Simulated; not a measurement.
Relaxed structures of C3H6N (charge +1), singlet (PBE0-D4/def2-TZVP; forces vanish, vibrations not checked; lower isomers may exist, and structures with a doubtful reference or unclear bonds are left out; Å). Basis: def2-TZVPP; cores frozen in the correlated methods.

Question: Rank them by CCSD(T) energy, lowest first, and give each one's height above the lowest. Links in brackets join atoms within 1.22 times the sum of their covalent radii (1.1 for two metals). (Judge from chemistry; the value comes from the calculation.)
A.
C₃H₆N ([CH2][CH][NH][CH2]), total charge +1
```
10
angstrom
C -1.3528 0.6208 -0.9888
C -0.1039 0.3653 -0.6283
N 0.1672 -0.3312 0.5648
C 1.3202 -0.6378 1.0206
H -1.5508 1.1568 -1.9078
H -2.2084 0.3131 -0.3963
H 0.7740 0.6554 -1.1917
H -0.6502 -0.6106 1.1055
H 1.3970 -1.1787 1.9562
H 2.2077 -0.3530 0.4659
```
B.
C₃H₆N ([CH3][CH]1[CH][NH]1), total charge +1
```
10
angstrom
C -1.1816 0.4564 -0.9356
C 0.0659 0.4249 -0.1249
N 0.0334 -0.1263 1.2768
C 0.6159 -0.8295 0.4326
H -0.9080 0.4781 -1.9934
H -1.8156 -0.4124 -0.7554
H 0.7701 1.2446 -0.2371
H -0.2654 -0.0785 2.2485
H 1.1216 -1.7870 0.3592
H -1.7459 1.3664 -0.7232
```
C.
C₃H₆N ([CH2][C][NH][CH3]), total charge +1
```
10
angstrom
C -0.5789 0.9655 -1.2079
C -0.2353 0.2086 -0.2333
N 0.1148 -0.5280 0.7118
C 1.4971 -0.9549 0.9934
H -0.8520 0.5342 -2.1680
H 1.5326 -2.0435 0.9603
H -0.6060 2.0451 -1.0811
H -0.6080 -0.8676 1.3475
H 1.7683 -0.6021 1.9881
H 2.1555 -0.5268 0.2422
```

Answer: By the calculation: A (0.000 eV), C (0.516 eV), B (1.423 eV). Heights count from the lowest.

No T1 diagnostic of these runs exceeds 0.015. The restricted Hartree–Fock reference is unstable towards an unrestricted one at one or more of these structures.

For scale, one of the runs: CCSD(T)/def2-TZVPP, 208 basis functions, launched by `dft run in.yaml --threads 2 --pin off --events-out ev --progress --plain --max-ram 4352MiB`. Time: 70 s of wall clock on 2 CPU threads of an Arm Neoverse V2; the host was shared. Peak host memory: 2.9 GiB.
